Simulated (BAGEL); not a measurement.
# doublet C3H5Cl+: levels of theory compared

Aim: a comparison of 4 runs (UHF/STO-3G, UHF/3-21G, ROHF/6-31G*, ROHF/def2-SVP) of doublet C3H5Cl+. 

Program for the calculation: BAGEL 1.2.2.

3 further runs of the same task are left out: 2 that didn't finish, 1 set aside as unsound or not needed.

## 1. The molecule

C3H5Cl+: 9 atoms, total charge +1, spin state doublet. As SMILES of the parent species, `C=C(C)Cl`. Geometry: relaxed at PBE0-D4/def2-TZVP. That shape belongs to the parent species and isn't relaxed for this state.

Bond lengths: C1–C2 1.323 Å, C2–C3 1.486 Å, C2–Cl4 1.739 Å, C1–H5 1.081 Å, C1–H6 1.083 Å, C3–H7 1.093 Å, C3–H8 1.093 Å, C3–H9 1.091 Å. Some angles: C1–C2–C3 126.4°, C1–C2–Cl4 119.8°, C3–C2–Cl4 113.8°, C2–C1–H5 122.1°, C2–C1–H6 119.5°, C2–C3–H7 110.6°, C2–C3–H8 110.6°, C2–C3–H9 110.3°, H5–C1–H6 118.4°, H7–C3–H8 107.3°.

## 2. The energy at UHF/STO-3G (density fitting with cc-pvqz-jkfit) (run 1)

File input.json:

```json
{ "bagel" : [

{
  "title" : "molecule",
  "basis" : "sto-3g",
  "df_basis" : "cc-pvqz-jkfit",
  "angstrom" : "true",
  "geometry" : [
    { "atom" : "C", "xyz" : [      -0.231310,       1.302260,      -0.474160 ] },
    { "atom" : "C", "xyz" : [      -0.190530,      -0.019610,      -0.427330 ] },
    { "atom" : "C", "xyz" : [       0.323140,      -0.847030,       0.695450 ] },
    { "atom" : "Cl", "xyz" : [      -0.777200,      -0.951810,      -1.773520 ] },
    { "atom" : "H", "xyz" : [      -0.621600,       1.834610,      -1.330690 ] },
    { "atom" : "H", "xyz" : [       0.135450,       1.878140,       0.367040 ] },
    { "atom" : "H", "xyz" : [      -0.459760,      -1.507750,       1.076110 ] },
    { "atom" : "H", "xyz" : [       1.148070,      -1.480680,       0.360190 ] },
    { "atom" : "H", "xyz" : [       0.673750,      -0.208140,       1.506920 ] }
  ]
},

{ "title" : "uhf", "charge" : 1, "nopen" : 1 },

{ "title" : "print", "file" : "orbitals.molden", "orbitals" : "true" }

]}
```

Run with:

```bash
$ BAGEL_NUM_THREADS=1 BAGEL input.json > input.out
```

Output:

```text
* using 1 threads per process

  ===============================================================
  ===============================================================

  *** Geometry ***

  { "atom" : "C", "xyz" : [     -0.437113,      2.460915,     -0.896033 ] },
  { "atom" : "C", "xyz" : [     -0.360050,     -0.037058,     -0.807537 ] },
  { "atom" : "C", "xyz" : [      0.610646,     -1.600655,      1.314210 ] },
[... 5 lines of this table left out ...]
  { "atom" : "H", "xyz" : [      1.273203,     -0.393328,      2.847666 ] },

  Number of auxiliary basis functions:      721

  Since a DF basis is specified, we compute 2- and 3-index integrals:
    o Being stored without compression. Storage requirement is 0.005 GB

  Number of basis functions:       29
  Number of electrons      :       40

    * METHOD: MOLECULE                             0.40

  *** Open-shell HF ***

  === Nuclear Repulsion ===
   149.7723814240

      * DIIS with orbital gradients will be used.

  === UHF iteration (sto-3g) ===
      0       -569.24230248          0.04008662           0.06
      1       -569.36013402          0.01731373           0.06
      2       -569.37851805          0.00760224           0.06
[... 13 lines of this table left out ...]
     16       -569.38292994          0.00000001           0.06
    * SCF iteration converged.

    * S^2 (UHF) is 0.7555

    * Permanent dipole moment:
           (   -0.423161,    -1.300659,    -0.991589) a.u.

    * METHOD: UHF                                  1.03

    * METHOD: PRINT                                0.00

  ===============================================================
```

It took 1.6 s on 1 thread of Arm Neoverse V2, shared host; peak memory 0.082 GiB.

## 3. A single-point energy at UHF/3-21G (density fitting with cc-pvqz-jkfit) (run 2)

File calc.json:

```json
{ "bagel": [

{
  "title": "molecule",
  "basis": "3-21g",
  "df_basis": "cc-pvqz-jkfit",
  "angstrom": "true",
  "geometry": [
    { "atom": "C", "xyz": [      -0.231310,       1.302260,      -0.474160 ] },
    { "atom": "C", "xyz": [      -0.190530,      -0.019610,      -0.427330 ] },
    { "atom": "C", "xyz": [       0.323140,      -0.847030,       0.695450 ] },
    { "atom": "Cl", "xyz": [      -0.777200,      -0.951810,      -1.773520 ] },
    { "atom": "H", "xyz": [      -0.621600,       1.834610,      -1.330690 ] },
    { "atom": "H", "xyz": [       0.135450,       1.878140,       0.367040 ] },
    { "atom": "H", "xyz": [      -0.459760,      -1.507750,       1.076110 ] },
    { "atom": "H", "xyz": [       1.148070,      -1.480680,       0.360190 ] },
    { "atom": "H", "xyz": [       0.673750,      -0.208140,       1.506920 ] }
  ]
},

{
  "title": "uhf",
  "charge": 1,
  "nopen": 1
},

{
  "title": "print",
  "file": "orbitals.molden",
  "orbitals": "true"
}

]}
```

Run with:

```bash
$ BAGEL_NUM_THREADS=1 BAGEL calc.json > calc.out
```

Output:

```text
* using 1 threads per process

  ===============================================================
  ===============================================================

  *** Geometry ***

  { "atom" : "C", "xyz" : [     -0.437113,      2.460915,     -0.896033 ] },
  { "atom" : "C", "xyz" : [     -0.360050,     -0.037058,     -0.807537 ] },
  { "atom" : "C", "xyz" : [      0.610646,     -1.600655,      1.314210 ] },
[... 5 lines of this table left out ...]
  { "atom" : "H", "xyz" : [      1.273203,     -0.393328,      2.847666 ] },

  Number of auxiliary basis functions:      721

  Since a DF basis is specified, we compute 2- and 3-index integrals:
    o Being stored without compression. Storage requirement is 0.014 GB

  Number of basis functions:       50
  Number of electrons      :       40

    * METHOD: MOLECULE                             0.40

  *** Open-shell HF ***

  === Nuclear Repulsion ===
   149.7723814240

      * DIIS with orbital gradients will be used.

  === UHF iteration (3-21g) ===
      0       -572.72111748          0.03365511           0.10
      1       -572.79510940          0.01624449           0.10
      2       -572.80727725          0.00885455           0.10
[... 16 lines of this table left out ...]
     19       -572.81299865          0.00000001           0.10
    * SCF iteration converged.

    * S^2 (UHF) is 0.7559

    * Permanent dipole moment:
           (   -0.419265,    -1.261700,    -0.981444) a.u.

    * METHOD: UHF                                  2.15

    * METHOD: PRINT                                0.00

  ===============================================================
```

Wall time 2.7 s (1 thread of Arm Neoverse V2, shared host); peak memory 0.097 GiB.

Run 3 isn't shown in full; the table further down has it.

## 4. The energy at ROHF/def2-SVP (density fitting with cc-pvqz-jkfit) (run 4)

File input.json:

```json
{ "bagel": [

{
  "title": "molecule",
  "basis": "svp",
  "df_basis": "cc-pvqz-jkfit",
  "angstrom": true,
  "geometry": [
    { "atom": "C", "xyz": [      -0.231310,       1.302260,      -0.474160 ] },
    { "atom": "C", "xyz": [      -0.190530,      -0.019610,      -0.427330 ] },
    { "atom": "C", "xyz": [       0.323140,      -0.847030,       0.695450 ] },
    { "atom": "Cl", "xyz": [      -0.777200,      -0.951810,      -1.773520 ] },
    { "atom": "H", "xyz": [      -0.621600,       1.834610,      -1.330690 ] },
    { "atom": "H", "xyz": [       0.135450,       1.878140,       0.367040 ] },
    { "atom": "H", "xyz": [      -0.459760,      -1.507750,       1.076110 ] },
    { "atom": "H", "xyz": [       1.148070,      -1.480680,       0.360190 ] },
    { "atom": "H", "xyz": [       0.673750,      -0.208140,       1.506920 ] }
  ]
},

{ "title": "rohf", "charge": 1, "nopen": 1 },

{ "title": "print", "file": "orbitals.molden", "orbitals": true }

]}
```

Run with:

```bash
$ BAGEL_NUM_THREADS=1 BAGEL input.json > input.out
```

Output:

```text
* using 1 threads per process

  ===============================================================
  ===============================================================

  *** Geometry ***

  { "atom" : "C", "xyz" : [     -0.437113,      2.460915,     -0.896033 ] },
  { "atom" : "C", "xyz" : [     -0.360050,     -0.037058,     -0.807537 ] },
  { "atom" : "C", "xyz" : [      0.610646,     -1.600655,      1.314210 ] },
[... 5 lines of this table left out ...]
  { "atom" : "H", "xyz" : [      1.273203,     -0.393328,      2.847666 ] },

  Number of auxiliary basis functions:      721

  Since a DF basis is specified, we compute 2- and 3-index integrals:
    o Being stored without compression. Storage requirement is 0.042 GB

  Number of basis functions:       85
  Number of electrons      :       40

    * METHOD: MOLECULE                             0.47

  *** Open-shell HF ***

  === Nuclear Repulsion ===
   149.7723814240

      * DIIS with orbital gradients will be used.

  === ROHF iteration (svp) ===
      0       -575.33941890          0.02368128           0.19
      1       -575.42692914          0.00889098           0.19
      2       -575.43866891          0.00405165           0.19
[... 13 lines of this table left out ...]
     16       -575.44329942          0.00000000           0.19
    * SCF iteration converged.

    * S^2 (ROHF) is 0.7500

    * Permanent dipole moment:
           (   -0.394720,    -1.227553,    -0.925396) a.u.

    * METHOD: ROHF                                 3.44

    * METHOD: PRINT                                0.01

  ===============================================================
```

It took 4.2 s on 1 thread of Arm Neoverse V2, shared host; peak memory 0.15 GiB.

## 5. Overview of the runs

| run | level | energy (Eh) | ⟨S²⟩ | wall time |
| --- | --- | --- | --- | --- |
| 1 | UHF/STO-3G (density fitting with cc-pvqz-jkfit) | -569.382930 | 0.755 | 1.6 s |
| 2 | UHF/3-21G (density fitting with cc-pvqz-jkfit) | -572.812999 | 0.756 | 2.7 s |
| 3 | ROHF/6-31G* (density fitting with cc-pvqz-jkfit, spherical functions) | -575.656525 | 0.750 | 3.6 s |
| 4 | ROHF/def2-SVP (density fitting with cc-pvqz-jkfit) | -575.443299 | 0.750 | 4.2 s |

## 6. Outcome

| quantity | value |
| --- | --- |
| run 4: total energy | -575.44330 Eh |
| run 4: ⟨S²⟩ | 0.750 |

In words: In run 1 the basis is minimal, so the values are rough. All runs together took 12 s, the longest 4.2 s.
